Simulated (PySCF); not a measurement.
Identify the unknown among the candidates.

All candidates are C5H9Cl.

* Polarisability: 78.3 au [CAM-B3LYP/def2-SVPD]
* Rotational structure: rotational constants A, B, C: 7.288, 1.036, 0.957 GHz [GFN2-xTB]
* Dipole: 2.42 D [CAM-B3LYP/def2-SVPD]
* UV, first state: lowest singlet excitation: 6.69 eV (185 nm, f = 0.326) [TDDFT CAM-B3LYP/def2-SVPD]
* Triplet: lowest triplet excitation (Tamm–Dancoff): 4.32 eV [TDA CAM-B3LYP/def2-SVPD]

Electronic properties: PySCF, gas phase, density fitting. Levels stand in brackets. Isolated species at its GFN2-xTB geometry (one conformer only).

Problem. Which candidate is it?
A. `C/C=C(/Cl)CC`
B. `CC/C=C(\C)Cl`
C. `CC/C=C/CCl`
D. `CC/C=C\CCl`
E. `C=C[C@@H](C)CCl`

Solution. C. It is `CC/C=C/CCl`. Numbering: `[CH3:1][CH2:2]/[CH:3]=[CH:4]/[CH2:5][Cl:6]`. Its formula, C5H9Cl, gives 1 degree of unsaturation: 0 rings and 1 π bond in the structure found. The optimised geometry has point group C1 and is an asymmetric top.

The others, at the same levels:
- `C=C[C@@H](C)CCl` fails: its computed lowest singlet excitation is 7.18 eV (173 nm, f = 0.215) (against 6.69 eV), static isotropic polarisability is 75.9 au (against 78.3 au) and rotational constant A is 5.866 GHz (against 7.288 GHz).
- `CC/C=C\CCl` fails: its computed lowest singlet excitation is 6.36 eV (195 nm, f = 0.234) (against 6.69 eV), lowest triplet excitation (Tamm–Dancoff) is 4.10 eV (against 4.32 eV) and static isotropic polarisability is 76.6 au (against 78.3 au).
- `C/C=C(/Cl)CC` fails: its computed lowest singlet excitation is 6.35 eV (195 nm, f = 0.009) (against 6.69 eV), static isotropic polarisability is 75.8 au (against 78.3 au) and rotational constant A is 3.140 GHz (against 7.288 GHz).
- `CC/C=C(\C)Cl` fails: its computed lowest singlet excitation is 6.39 eV (194 nm, f = 0.012) (against 6.69 eV), rotational constant A is 5.645 GHz (against 7.288 GHz) and smallest rotational constant is 1.224 GHz (against 0.957 GHz).

Each candidate is one conformer, not necessarily the lowest. The conformers computed, where there is a choice (atom-mapped SMILES and torsion angles):
- `[CH3:1][CH2:2]/[CH:3]=[CH:4]/[CH2:5][Cl:6]`: C1–C2–C3–C4 -121°, C3–C4–C5–Cl6 -112°
- `[CH2:1]=[CH:2][C@@H:3]([CH3:4])[CH2:5][Cl:6]`: C1–C2–C3–C4 120°, C2–C3–C5–Cl6 174°
- `[CH3:1][CH2:2]/[CH:3]=[CH:4]\[CH2:5][Cl:6]`: C1–C2–C3–C4 144°, C3–C4–C5–Cl6 80°
- `[CH3:1]/[CH:2]=[C:3](/[Cl:4])[CH2:5][CH3:6]`: C2–C3–C5–C6 -96°
- `[CH3:1][CH2:2]/[CH:3]=[C:4](\[CH3:5])[Cl:6]`: C1–C2–C3–C4 108°

Run times: 5 timed runs behind this (TDDFT CAM-B3LYP/def2-SVPD; inputs of 15 atoms) needed 40 to 44 s of wall time each (median 44 s), on one thread of Arm Neoverse V1 (where recorded). Some hosts were shared with other jobs, which can slow a run.
